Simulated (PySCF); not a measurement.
# Level of theory and bond dissociation enthalpies: thiazole

Structure: `c1cscn1` (C3H3NS). Numbering: `[cH:1]1[cH:2][s:3][cH:4][n:5]1` These are map numbers, not IUPAC locants.

All levels share the PBE0-D3(BJ)/def2-SVP structures and the PBE0-D3(BJ)/def2-SVP thermal terms; only the single-point energies (PySCF) change. Values are bond dissociation enthalpies (298 K, kJ/mol).

```tsv
level	C4–H	C1–H	C2–H	time
PBE0-D3(BJ)/def2-TZVP	456	464	486	–
PBE0-D3(BJ)/6-311++G(2d,2p)	459	466	488	35 s
TPSSh/def2-TZVP (grid 3)	460	468	487	96 s
PBE0-D3(BJ)/6-31+G* (grid 3, conv 1e-06)	461	468	489	21 s
```

Times are wall times for all single points of a level on 1 thread of Arm Neoverse V1, a shared host; the dash marks the run that also made the structures.

The widest spread is that of C4–H: 5 kJ/mol, from 456 to 461.

Caveats: the order of C4–H and C1–H is undecided: the gaps lie inside the method's error (some 10 kJ/mol, one structure a species).
